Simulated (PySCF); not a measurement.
# C4H4NO−: runs on many settings, part 2 of 2

PySCF 2.14.0. Atoms count from 0. The steps go on from the part before.

**5. Indirect couplings: OPBE/6-31G in dimethylsulfoxide**

Job settings and geometry (Å):

```
{"job": {"kind": "j", "xc": "OPBE", "basis": "6-31G", "solvent": "dimethylsulfoxide"}, "charge": -1, "multiplicity": 1}
N     -2.309150     1.669076    -0.507025
C     -1.686694     0.722963    -0.296380
C     -0.854534    -0.393176     0.034661
C      0.480129     0.121230     0.515890
C      1.615897    -0.196290    -0.164968
O      1.743103    -0.921615    -1.185248
H     -1.379803    -1.023998     0.772562
H     -0.647836    -0.985160    -0.863405
H      0.496001     0.772886     1.379474
H      2.551769     0.238739     0.291911
```

With the program's defaults for keys left out, this is: OPBE/6-31G indirect spin-spin coupling, non-relativistic, IEF-PCM dimethylsulfoxide.

Log:

```text
coarse grid: 8976 points
cycle   1  E = -284.5578691231  dE =  7.674e-01  |g| = 9.386e-01  |ddm| = 3.447e+00
cycle   2  E = -282.7594140198  dE =  1.798e+00  |g| = 2.592e+00  |ddm| = 4.840e+00
cycle   3  E = -284.6669105163  dE = -1.907e+00  |g| = 5.532e-01  |ddm| = 4.444e+00
cycle   4  E = -284.7321657619  dE = -6.526e-02  |g| = 2.986e-01  |ddm| = 1.028e+00
cycle   5  E = -284.7467701349  dE = -1.460e-02  |g| = 1.711e-01  |ddm| = 3.616e-01
cycle   6  E = -284.7523672682  dE = -5.597e-03  |g| = 7.400e-02  |ddm| = 1.846e-01
cycle   7  E = -284.7536897025  dE = -1.322e-03  |g| = 1.044e-02  |ddm| = 7.808e-02
cycle   8  E = -284.7537185410  dE = -2.884e-05  |g| = 2.643e-03  |ddm| = 1.384e-02
cycle   9  E = -284.7537201401  dE = -1.599e-06  |g| = 5.191e-04  |ddm| = 2.858e-03
final grid: 88520 points
cycle  10  E = -284.6732837382  dE =  2.068e-05  |g| = 2.380e-02  |ddm| = 4.447e-02
cycle  11  E = -284.6725010600  dE =  7.827e-04  |g| = 6.415e-02  |ddm| = 1.033e-01
cycle  12  E = -284.6733998954  dE = -8.988e-04  |g| = 4.122e-03  |ddm| = 7.993e-02
cycle  13  E = -284.6734042645  dE = -4.369e-06  |g| = 1.157e-03  |ddm| = 4.758e-03
cycle  14  E = -284.6734045365  dE = -2.720e-07  |g| = 4.363e-04  |ddm| = 1.226e-03
cycle  15  E = -284.6734045753  dE = -3.872e-08  |g| = 1.281e-04  |ddm| = 4.366e-04
cycle  16  E = -284.6734045799  dE = -4.668e-09  |g| = 2.094e-05  |ddm| = 1.951e-04
cycle  17  E = -284.6734045800  dE = -1.116e-10  |g| = 6.523e-06  |ddm| = 2.394e-05
converged SCF energy = -284.6734045800

Indirect spin-spin couplings (Hz)
  i      j    bonds     total        FC       PSO       DSO        SD
  0 N    1 C    1     -8.293    -6.465     1.886    -0.040    -3.674
  0 N    2 C    2      3.777     3.343     0.476     0.063    -0.106
  0 N    3 C    3     -0.549    -0.691     0.076     0.021     0.044
  0 N    6 H    3     -1.585    -1.711    -0.114     0.195     0.045
  0 N    7 H    3     -1.935    -2.027    -0.138     0.192     0.037
  0 N    8 H    4      0.195     0.064     0.092     0.057    -0.019
  1 C    2 C    1     59.973    61.443    -1.731     0.261         -
  1 C    3 C    2     -6.588    -6.327    -0.322     0.061         -
  1 C    4 C    3      3.051     2.988     0.081    -0.018         -
  1 C    5 O    4     -0.838    -0.749    -0.099     0.010         -
  1 C    6 H    2     -6.312    -6.251    -0.025    -0.037         -
  1 C    7 H    2     -8.497    -8.468    -0.017    -0.012         -
  1 C    8 H    3      1.761     1.744    -0.069     0.086         -
  1 C    9 H    4     -1.476    -1.364     0.112    -0.224         -
  2 C    3 C    1     45.813    46.033    -0.459     0.239         -
  2 C    4 C    2     -0.829    -0.725    -0.108     0.004         -
  2 C    5 O    3     -0.571    -0.906     0.337    -0.003         -
  2 C    6 H    1    151.107   149.193     0.950     0.963         -
  2 C    7 H    1    147.945   146.117     0.783     1.045         -
  2 C    8 H    2      2.457     2.534     0.146    -0.223         -
  2 C    9 H    3      4.873     5.141     0.166    -0.434         -
  3 C    4 C    1     78.634    83.569    -5.192     0.257         -
  3 C    5 O    2     -0.651    -3.669     2.975     0.043         -
  3 C    6 H    2     -6.489    -6.677     0.317    -0.130         -
  3 C    7 H    2     -6.041    -6.269     0.231    -0.003         -
  3 C    8 H    1    154.520   152.417     1.059     1.044         -
  3 C    9 H    2     24.474    25.367    -0.668    -0.225         -
  4 C    5 O    1     26.178    17.896     8.406    -0.124         -
  4 C    6 H    3      4.199     4.430     0.076    -0.308         -
  4 C    7 H    3      4.779     5.022    -0.403     0.161         -
  4 C    8 H    2      3.331     4.508    -0.873    -0.304         -
  4 C    9 H    1    136.273   134.833     0.262     1.178         -
  5 O    6 H    4     -0.840    -1.116     0.143     0.133         -
  5 O    7 H    4      0.429     0.443     0.192    -0.207         -
  5 O    8 H    3      0.839    -0.574     1.084     0.329         -
  5 O    9 H    2     -5.123    -6.469     1.082     0.264         -
  6 H    7 H    2    -22.898   -21.963     1.025    -1.959         -
  6 H    8 H    3      1.813     2.217     0.387    -0.791         -
  6 H    9 H    4     -2.964    -2.035     0.636    -1.565         -
  7 H    8 H    3      7.255     8.897     1.105    -2.747         -
  7 H    9 H    4     -0.641     0.588     0.575    -1.805         -
  8 H    9 H    3      3.921     4.127    -0.173    -0.032         -
```

Wall time 3.8 s (1 thread of Intel Xeon Platinum 8488C, shared host).

This basis has no tight s functions, so the Fermi-contact terms are rough.

A choice of the couplings up to four bonds, sorted by the number of bonds, with means over like pairs; isotopes 13C, 1H, 15N, 17O:

| pair | bonds | J (Hz) | Fermi contact (Hz) | dihedral (°) |
| --- | --- | --- | --- | --- |
| C3–H8 | 1 | 154.5 | 152.4 | – |
| C2–H6 | 1 | 149.5 | 147.7 | – |
| C4–H9 | 1 | 136.3 | 134.8 | – |
| C3–C4 | 1 | 78.6 | 83.6 | – |
| C1–C2 | 1 | 60.0 | 61.4 | – |
| C2–C3 | 1 | 45.8 | 46.0 | – |
| C4–O5 | 1 | 26.2 | 17.9 | – |
| N0–C1 | 1 | -8.3 | -6.5 | – |
| C3–H9 | 2 | 24.5 | 25.4 | – |
| H6–H7 | 2 | -22.9 | -22.0 | – |
| C1–H6 | 2 | -7.4 | -7.4 | – |
| C1–C3 | 2 | -6.6 | -6.3 | – |
| C3–H6 | 2 | -6.3 | -6.5 | – |
| O5–H9 | 2 | -5.1 | -6.5 | – |
| N0–C2 | 2 | 3.8 | 3.3 | – |
| C4–H8 | 2 | 3.3 | 4.5 | – |
| C2–H8 | 2 | 2.5 | 2.5 | – |
| C2–H9 | 3 | 4.9 | 5.1 | -180 |
| H6–H8 | 3 | 4.5 | 5.6 | – |
| C4–H6 | 3 | 4.5 | 4.7 | – |
| H8–H9 | 3 | 3.9 | 4.1 | 3 |
| C1–C4 | 3 | 3.1 | 3.0 | -118 |
| C1–H8 | 3 | 1.8 | 1.7 | 59 |
| N0–H6 | 3 | -1.8 | -1.9 | – |
| H6–H9 | 4 | -1.8 | -0.7 | – |
| C1–H9 | 4 | -1.5 | -1.4 | – |

Means hide unlike values in this fixed geometry: H6–H8 from 1.8 to 7.3 Hz. They hold only if the pairs exchange fast.

The spin-dipole term was solved for some atoms only; pairs without it lack that part.

The response was solved for the nuclei of C, H, N alone, so couplings that need other nuclei can be missing.

Quadrupole couplings from the field gradients of the same density:

| atom | isotope | eQq/h (MHz) | η |
| --- | --- | --- | --- |
| O5 | 17O | 7.361 | 0.96 |
| N0 | 14N | -2.190 | 0.21 |

Joined with the shifts from before (PBE0/pcSseg-1, unscaled), the couplings predict the line list below for 300 MHz.

1H NMR δ 8.29 (dt, J = 3.9, 1.8 Hz, 1H), 3.42 (dd, J = 4.5, 1.8 Hz, 2H), 2.37 (q, J = 4.3 Hz, 1H). The letters are first-order; like nuclei with unlike couplings give more lines.

**6. Shielding tensors: PBE/6-311+G(2d,p)**

Settings changed since step 5:

```diff
@@ -1,2 +1,2 @@
-{"job": {"kind": "j", "xc": "OPBE", "basis": "6-31G", "solvent": "dimethylsulfoxide"}, "charge": -1, "multiplicity": 1}
+{"job": {"kind": "nmr", "xc": "PBE", "basis": "6-311+G(2d,p)", "pop": true, "scf": {"max_cycle": 97}}, "charge": 1, "multiplicity": 1}
 N     -2.309150     1.669076    -0.507025
```

Level: GIAO PBE/6-311+G(2d,p) NMR shielding, non-relativistic, gas phase.

Log:

```text
final grid: 88520 points
cycle   1  E = -283.8745786292  dE =  1.239e+00  |g| = 9.254e-01  |ddm| = 3.172e+00
cycle   2  E = -280.1950598958  dE =  3.680e+00  |g| = 3.703e+00  |ddm| = 3.986e+00
cycle   3  E = -282.5342093426  dE = -2.339e+00  |g| = 1.694e+00  |ddm| = 3.687e+00
cycle   4  E = -283.5016568974  dE = -9.674e-01  |g| = 1.333e+00  |ddm| = 2.326e+00
cycle   5  E = -284.0209300026  dE = -5.193e-01  |g| = 4.697e-01  |ddm| = 1.543e+00
cycle   6  E = -283.6291091685  dE =  3.918e-01  |g| = 1.086e+00  |ddm| = 1.542e+00
cycle   7  E = -284.0701138094  dE = -4.410e-01  |g| = 3.067e-01  |ddm| = 1.501e+00
cycle   8  E = -283.7444067014  dE =  3.257e-01  |g| = 9.262e-01  |ddm| = 1.484e+00
cycle   9  E = -284.0898527204  dE = -3.454e-01  |g| = 1.106e-01  |ddm| = 1.501e+00
cycle  10  E = -283.7763988634  dE =  3.135e-01  |g| = 9.243e-01  |ddm| = 1.484e+00
[... 77 cycles left out ...]
cycle  88  E = -284.0901149310  dE =  2.444e-03  |g| = 6.719e-02  |ddm| = 3.212e-01
cycle  89  E = -284.0768195984  dE =  1.330e-02  |g| = 1.905e-01  |ddm| = 8.879e-01
cycle  90  E = -284.0922442608  dE = -1.542e-02  |g| = 6.041e-02  |ddm| = 6.574e-01
cycle  91  E = -284.0924604653  dE = -2.162e-04  |g| = 3.545e-02  |ddm| = 2.932e-01
cycle  92  E = -283.8031809004  dE =  2.893e-01  |g| = 8.544e-01  |ddm| = 1.528e+00
cycle  93  E = -283.7645052156  dE =  3.868e-02  |g| = 9.048e-01  |ddm| = 2.696e-01
cycle  94  E = -284.0929704504  dE = -3.285e-01  |g| = 3.812e-02  |ddm| = 1.532e+00
cycle  95  E = -284.0931097209  dE = -1.393e-04  |g| = 2.677e-02  |ddm| = 8.306e-02
cycle  96  E = -283.8224539515  dE =  2.707e-01  |g| = 8.248e-01  |ddm| = 1.511e+00
cycle  97  E = -283.7662664813  dE =  5.619e-02  |g| = 9.005e-01  |ddm| = 3.041e-01
SCF not converged, last energy = -283.7662664813
```

Run time: 1.8 min. Hardware: 1 thread of Intel Xeon Platinum 8488C, shared host; peak memory 0.5 GiB.

Diagnosis: After 97 cycles the gradient is still 9.0e-01. Besides, the charge was set to +1 in this input. Cure: restore the charge. Numbers printed on the way are no properties of the molecule.

**7. What came out**

What follows sums up all 2 parts.

```
                                                              quantity                                            value
                                13C shifts against TMS (PBE0/pcSseg-1)                     166.9, 132.5, 67.0, 11.2 ppm
1H shifts against TMS (PBE0/pcSseg-1, means over atoms taken as alike)                             8.29, 3.42, 2.37 ppm
                                15N shifts against NH3 (PBE0/pcSseg-1)                                        272.9 ppm
                                17O shifts against H2O (PBE0/pcSseg-1)                                        319.3 ppm
                                       lowest singlet (PBE0/def2-SVPD)                      3.89 eV (319 nm), f = 0.011
                              brightest single state of those computed                      state 4, 4.64 eV, f = 0.038
                                                        lowest triplet                                          3.77 eV
                            largest coupling of the table (OPBE/6-31G)                          1J(C,H) C3–H8, 154.5 Hz
                                         property runs in this session  5, of which 1 failed and 0 gave unsound results
```

**Reading.** Single values in the summary come from the first sound run of each kind (PBE0/pcSseg-1; PBE0/def2-SVPD; OPBE/6-31G), which need not be the best level. At PBE0/pcSseg-1: The widest tensor belongs to O5: span 562 ppm, with a paramagnetic part of -388 ppm. The lowest singlet, at 3.89 eV, is HOMO→LUMO 0.97 and is weak; of the 6 states computed, the strongest absorption comes from state 4 at 4.64 eV. The lowest triplet lies 0.12 eV below the lowest singlet (triplets in Tamm-Dancoff, singlets in full TDDFT). The lowest singlet lies above −ε(HOMO); no detachment energy was computed, so the anion's states may not be bound. In the run at OPBE/6-31G, the largest coupling of the table is C3–H8, 154.5 Hz, of which the Fermi-contact term gives 152.4 Hz. Couplings across rotatable bonds belong to this one conformer; where others are populated, the observed values are averages. Couplings from bases without tight functions are rough.
